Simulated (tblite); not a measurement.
# triplet C2H2FNS: levels of theory compared

We compute a comparison of 3 runs (IPEA1-xTB, GFN2-xTB, GFN1-xTB) of triplet C2H2FNS. 

The results are computed with tblite 0.8.0.

**1. The molecule**

C2H2FNS has 7 atoms, charge 0, and is taken as a triplet. SMILES of the parent species: `FC1(S)C=N1`. The shape is that of a PBE0-D4/def2-TZVP optimisation. This is one conformer, not always the lowest. That shape belongs to the parent species and isn't relaxed for this state.

Bond lengths: F1–C2 1.363 Å, C2–S3 1.769 Å, C2–C4 1.421 Å, C2–N5 1.472 Å, C4–N5 1.259 Å, S3–H6 1.345 Å, C4–H7 1.082 Å. Some angles: F1–C2–S3 112.7°, F1–C2–C4 118.2°, F1–C2–N5 113.9°, S3–C2–C4 124.3°, S3–C2–N5 122.6°, C4–C2–N5 51.5°, C2–C4–N5 66.3°, C2–N5–C4 62.1°, C2–S3–H6 95.3°, C2–C4–H7 153.8°.

**2. Energy and forces at IPEA1-xTB (run 1)**

Input file calc.py:

```python
"""IPEA1-xTB energy and gradient with ASE"""
import json
import numpy as np
from ase import Atoms
from tblite.ase import TBLite
from ase.units import Hartree
from ase.units import Debye

mol = Atoms(
    symbols=["F", "C", "S", "C", "N", "H", "H"],
    positions=[
        [-0.920500, -1.323900, 0.173800],
        [-0.150000, -0.203700, 0.075900],
        [0.372900, 0.406500, 1.652100],
        [-0.273800, 0.595700, -1.092400],
        [0.718500, -0.178200, -1.112300],
        [1.082000, -0.688200, 1.979900],
        [-0.768000, 1.323700, -1.722600],
    ],
)
start = mol.get_positions()

mol.calc = TBLite(
    method="IPEA1-xTB",
    charge=0,
    multiplicity=3,
    accuracy=0.1,
    spin_polarization=1.0,
)
print(f"E: {mol.get_potential_energy() / Hartree:.6f} Eh")
print(f"Dipole: {np.linalg.norm(mol.get_dipole_moment()) / Debye:.4f} D")
for a, q in zip(mol, mol.get_charges()):
    print(f"{a.symbol}{a.index + 1} {q:+.4f}")
print("Forces (eV/angstrom):")
for a, F in zip(mol, mol.get_forces()):
    print(f"{a.symbol:<2} {F[0]:11.6f} {F[1]:11.6f} {F[2]:11.6f}")
json.dump(dict(energy=mol.get_potential_energy(), forces=mol.get_forces().tolist(), dipole=mol.get_dipole_moment().tolist(), charges=mol.get_charges().tolist(),
               symbols=mol.get_chemical_symbols(), start=start.tolist(), final=mol.positions.tolist()), open("results.json", "w"))
```

On the command line:

```bash
$ python calc.py
```

What it wrote:

```text
------------------------------------------------------------
  cycle        total energy    energy error   density error
------------------------------------------------------------
      1     -18.17700088674  -1.8347346E+01   4.3567896E-01
      2     -17.94884260653   2.2815828E-01   3.2571805E-01
      3     -18.27713763200  -3.2829503E-01   3.0288616E-01
      4     -18.43917508196  -1.6203745E-01   1.8281223E-01
      5     -18.59651386938  -1.5733879E-01   6.1831215E-02
      6     -18.51254646947   8.3967400E-02   1.2477293E-01
      7     -18.58791836140  -7.5371892E-02   6.6083702E-02
      8     -18.61007681724  -2.2158456E-02   4.5338826E-02
      9     -18.59301180820   1.7065009E-02   5.7569237E-02
     10     -18.60800983832  -1.4998030E-02   3.9460702E-02
     11     -18.60972544348  -1.7156052E-03   3.4536933E-02
     12     -18.61277020073  -3.0447572E-03   2.1638474E-02
     13     -18.61435643083  -1.5862301E-03   9.7241697E-03
     14     -18.61452469672  -1.6826589E-04   7.2018549E-03
     15     -18.61470957913  -1.8488242E-04   3.9981566E-04
     16     -18.61470441470   5.1644325E-06   1.1034768E-03
     17     -18.61471041494  -6.0002403E-06   1.1501230E-04
     18     -18.61471042455  -9.6076889E-09   3.4613824E-05
     19     -18.61471041086   1.3687689E-08   6.8799528E-05
     20     -18.61471042356  -1.2702827E-08   3.2398377E-05
     21     -18.61471042690  -3.3363641E-09   6.3572492E-06
     22     -18.61471042695  -5.3912430E-11   1.8734161E-06
------------------------------------------------------------

 total:                                   0.014 sec
E: -18.614710 Eh
Dipole: 2.6810 D
F1 -0.1479
C2 +0.2209
S3 -0.0395
C4 -0.0049
N5 -0.2678
H6 +0.1562
H7 +0.0830
Forces (eV/angstrom):
F     0.826569    0.879367    0.485319
C    -0.270905   -2.203362    0.900308
S     0.786291   -0.860563   -0.431585
C    -6.047948    6.571620   -3.339725
N     5.488777   -4.329642    1.350820
H    -0.794294    0.501317   -0.008755
H     0.011510   -0.558737    1.043618
```

Wall time 0.23 s (1 thread of Intel Xeon at 2.70GHz, shared host).

**3. Energy and gradient at GFN2-xTB (run 2)**

Input file job.py:

```python
import json
import numpy as np
from tblite.interface import Calculator

symbols = ["F", "C", "S", "C", "N", "H", "H"]
numbers = np.array([9, 6, 16, 6, 7, 1, 1])
positions = np.array([
    [-0.920500, -1.323900, 0.173800],
    [-0.150000, -0.203700, 0.075900],
    [0.372900, 0.406500, 1.652100],
    [-0.273800, 0.595700, -1.092400],
    [0.718500, -0.178200, -1.112300],
    [1.082000, -0.688200, 1.979900],
    [-0.768000, 1.323700, -1.722600],
]) / 0.5291772

tb = Calculator("GFN2-xTB", numbers, positions, charge=0, uhf=2)
tb.set("accuracy", 0.1)
tb.add("spin-polarization", 1.0)
wfn = tb.singlepoint()

print(f"E(total): {wfn.get('energy'):.8f} Eh")
eps = np.atleast_2d(wfn.get("orbital-energies")) * 27.211386
occ = np.atleast_2d(wfn.get("orbital-occupations"))
filled = occ.sum(axis=0) if eps.shape[0] == 1 else occ[0]
homo = np.nonzero(filled > 0.5)[0].max()
print(f"HOMO {eps[0, homo]:.4f} eV")
if homo + 1 < eps.shape[1]:
    print(f"LUMO {eps[0, homo + 1]:.4f} eV, gap {eps[0, homo + 1] - eps[0, homo]:.4f} eV")
mu = wfn.get("dipole") * 2.541746
print(f"dipole: {np.linalg.norm(mu):.4f} D, components " + " ".join(f"{c:.4f}" for c in mu))
q = wfn.get("charges")
g = wfn.get("gradient")
print("atom     charge      dE/dx        dE/dy        dE/dz   (Eh/bohr)")
for i, s in enumerate(symbols):
    print(f"{s:<2}{i + 1:<3} {q[i]:9.4f} {g[i, 0]:12.7f} {g[i, 1]:12.7f} {g[i, 2]:12.7f}")
print(f"gradient norm {np.linalg.norm(g):.6f} Eh/bohr")
out = {k: np.asarray(wfn.get(k)).tolist() for k in ("energy", "gradient", "charges", "dipole", "orbital-energies", "orbital-occupations")}
out.update(symbols=symbols, positions=(positions * 0.529177210903).tolist())
json.dump(out, open("results.json", "w"))
```

On the command line:

```bash
$ python job.py
```

What it wrote:

```text
------------------------------------------------------------
  cycle        total energy    energy error   density error
------------------------------------------------------------
      1     -15.75826063801  -1.5886432E+01   2.1331451E-01
      2     -15.58213988565   1.7612075E-01   2.2277910E-01
      3     -15.88605610100  -3.0391622E-01   1.3391382E-01
      4     -15.94996524199  -6.3909141E-02   1.1579963E-01
      5     -15.96232845499  -1.2363213E-02   9.8635245E-02
      6     -15.96401590504  -1.6874501E-03   5.3974236E-02
      7     -15.97018212662  -6.1662216E-03   8.1779960E-03
      8     -15.97021085661  -2.8729993E-05   3.9120110E-03
      9     -15.97024452645  -3.3669840E-05   4.3345597E-03
     10     -15.97025942155  -1.4895099E-05   6.5651240E-04
     11     -15.97026086787  -1.4463180E-06   5.5218826E-04
     12     -15.97026109147  -2.2359828E-07   2.9184012E-04
     13     -15.97026118439  -9.2919940E-08   1.4301090E-04
     14     -15.97026122269  -3.8305018E-08   5.0350586E-05
     15     -15.97026122451  -1.8175612E-09   4.1473156E-06
     16     -15.97026122452  -8.1854523E-12   3.3100052E-06
     17     -15.97026122452  -6.2136962E-12   6.8361842E-07
------------------------------------------------------------

 total:                                   0.012 sec
E(total): -15.97026122 Eh
HOMO -7.4524 eV
LUMO -6.8638 eV, gap 0.5886 eV
dipole: 1.4407 D, components 0.3471 0.3005 1.3656
atom     charge      dE/dx        dE/dy        dE/dz   (Eh/bohr)
F 1     -0.1995   -0.0019235   -0.0000138   -0.0073779
C 2      0.2958   -0.0179829    0.0276680    0.0085143
S 3     -0.1122   -0.0077422    0.0007603   -0.0023091
C 4     -0.0403    0.1105326   -0.1199122    0.0523865
N 5     -0.2022   -0.0875918    0.0812424   -0.0331895
H 6      0.1996    0.0058126   -0.0002279   -0.0025415
H 7      0.0588   -0.0011047    0.0104832   -0.0154827
gradient norm 0.215387 Eh/bohr
```

Wall time 0.29 s (1 thread of Intel Xeon at 2.70GHz, shared host).

**4. Energy and gradient at GFN1-xTB (run 3)**

Input file run.py:

```python
import json
import numpy as np
from tblite.interface import Calculator

symbols = ["F", "C", "S", "C", "N", "H", "H"]
numbers = np.array([9, 6, 16, 6, 7, 1, 1])
positions = np.array([
    [-0.920500, -1.323900, 0.173800],
    [-0.150000, -0.203700, 0.075900],
    [0.372900, 0.406500, 1.652100],
    [-0.273800, 0.595700, -1.092400],
    [0.718500, -0.178200, -1.112300],
    [1.082000, -0.688200, 1.979900],
    [-0.768000, 1.323700, -1.722600],
]) / 0.5291772

xtb = Calculator("GFN1-xTB", numbers, positions, charge=0, uhf=2)
xtb.set("verbosity", 0)
xtb.set("accuracy", 0.1)
xtb.add("spin-polarization", 1.0)
result = xtb.singlepoint()

print(f"Energy: {result.get('energy') * 627.5095:.8f} kcal/mol")
eps = np.atleast_2d(result.get("orbital-energies")) * 27.211386
occ = np.atleast_2d(result.get("orbital-occupations"))
filled = occ.sum(axis=0) if eps.shape[0] == 1 else occ[0]
homo = np.nonzero(filled > 0.5)[0].max()
print("  MO   occupation   energy/eV")
for i in range(max(0, homo - 4), min(eps.shape[1], homo + 5)):
    print(f"{i + 1:4d} {filled[i]:10.4f} {eps[0, i]:12.4f}")
mu = result.get("dipole") * 2.541746
print(f"dipole: {np.linalg.norm(mu):.4f} D, components " + " ".join(f"{c:.4f}" for c in mu))
q = result.get("charges")
g = result.get("gradient")
print("atom     charge      dE/dx        dE/dy        dE/dz   (Eh/bohr)")
for i, s in enumerate(symbols):
    print(f"{s:<2}{i + 1:<3} {q[i]:9.4f} {g[i, 0]:12.7f} {g[i, 1]:12.7f} {g[i, 2]:12.7f}")
print(f"gradient norm {np.linalg.norm(g):.6f} Eh/bohr")
out = {k: np.asarray(result.get(k)).tolist() for k in ("energy", "gradient", "charges", "dipole", "orbital-energies", "orbital-occupations")}
out.update(symbols=symbols, positions=(positions * 0.529177210903).tolist())
json.dump(out, open("results.json", "w"))
```

On the command line:

```bash
$ python run.py
```

What it wrote:

```text
Energy: -10735.78203004 kcal/mol
  MO   occupation   energy/eV
  11     1.0000     -13.8911
  12     1.0000     -13.4043
  13     1.0000     -12.7494
  14     1.0000     -12.1968
  15     1.0000      -7.9209
  16     0.0000      -6.1481
  17     0.0000      -4.8600
  18     0.0000      -3.8707
  19     0.0000      -3.0055
dipole: 2.1957 D, components -0.1173 0.6905 2.0810
atom     charge      dE/dx        dE/dy        dE/dz   (Eh/bohr)
F 1     -0.2425   -0.0075105   -0.0070096   -0.0029504
C 2      0.4360   -0.0151062    0.0268171   -0.0133722
S 3     -0.1119   -0.0066573    0.0093617    0.0065701
C 4     -0.0092    0.1014673   -0.1102629    0.0519100
N 5     -0.3055   -0.0833677    0.0788055   -0.0280733
H 6      0.1747    0.0086436   -0.0043023   -0.0013051
H 7      0.0584    0.0025309    0.0065905   -0.0127791
gradient norm 0.202040 Eh/bohr
```

Wall time 0.25 s (1 thread of Intel Xeon at 2.70GHz, shared host).

**5. Overview of the runs**

```
run      level  energy (Eh)  dipole moment (D)  largest force (eV/Å)  wall time
  1  IPEA1-xTB   -18.614710               2.68                 9.535     0.23 s
  2   GFN2-xTB   -15.970261               1.44                 8.808     0.29 s
  3   GFN1-xTB   -17.108557               2.20                 8.155     0.25 s
```

**6. Outcome**

```
                       quantity         value
            run 3: total energy  -17.10856 Eh
           run 3: dipole moment        2.20 D
    run 3: HOMO energy (α spin)      -7.92 eV
    run 3: LUMO energy (α spin)      -6.15 eV
run 3: largest force on an atom    8.155 eV/Å
```

**Reading.** The dipole moment runs from 1.44 D (GFN2-xTB) to 2.68 D (IPEA1-xTB). All runs together took 0.77 s, the longest 0.29 s.
